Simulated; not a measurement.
A nudged elastic band was laid between two geometries of CH$_{3}$NOS (7 atoms, charge 0, multiplicity 1).

Level of theory: RKS PBE0-D4/def2-SVP.

| Item | Value |
| --- | --- |
| movable images | 6 |
| climbing image | no |
| spring | 5.0 eV/Å² |
| optimiser | quadratic models (default) |
| start path | IDPP |
| force threshold | 0.03 eV/Å |
| iteration limit | 60 |
| end points | relaxed |

First end point:

```xyz
7
Properties=species:S:1:pos:R:3
N -0.455 0.923 -0.117
C -0.035 -0.338 0.051
O 1.294 -0.428 -0.043
S -1.009 -1.643 0.340
H -1.443 1.117 -0.073
H 0.207 1.666 -0.296
H 1.502 -1.365 0.092
```

Last end point:

```xyz
7
Properties=species:S:1:pos:R:3
N -0.455 0.921 -0.125
C -0.035 -0.339 0.050
O 1.294 -0.428 -0.038
S -1.009 -1.643 0.339
H 0.208 1.667 -0.293
H -1.443 1.117 -0.076
H 1.503 -1.364 0.098
```

(1) Which bonds break or form, and what moves?

(2) Give the energies along the band, and the barrier.

(3) What is the geometry of the highest image?

The band took 9 iterations and roughly 2.4 core-minutes.

Answers

(1) No bond is made or broken. The dihedral H5–N1–C2–S4 goes from 0 to 180°. The two ends are copies of one structure, up to a mirror image or an exchange of like atoms.

(2) It converged. The highest image is number 4 of 0 to 7, 17.7 kcal/mol above the ends, which have the same energy within 2 meV. No image climbed, so the highest image needn't sit at the top of the path.

| image | path coordinate (Å) | energy (kcal/mol) | dihedral H5–N1–C2–S4 (°) |
| --- | --- | --- | --- |
| 0 | 0.00 | 0.0 | 0 |
| 1 | 0.49 | 3.5 | 6 |
| 2 | 0.99 | 11.5 | 22 |
| 3 | 1.48 | 17.7 | 43 |
| 4 | 1.97 | 17.7 | 71 |
| 5 | 2.47 | 11.5 | 102 |
| 6 | 2.96 | 3.6 | 138 |
| 7 | 3.45 | 0.0 | 180 |

(3) 
```xyz
7
Properties=species:S:1:pos:R:3
N -0.185 1.090 -0.129
C 0.080 -0.287 -0.011
O 0.954 -0.513 0.955
S -0.564 -1.495 -0.917
H -1.135 1.277 0.197
H -0.190 1.331 -1.117
H 1.102 -1.472 0.976
```

Time of the run: 2.4 min on 1 thread of Arm Neoverse V1 (shared host), peak memory 0.14 GiB.
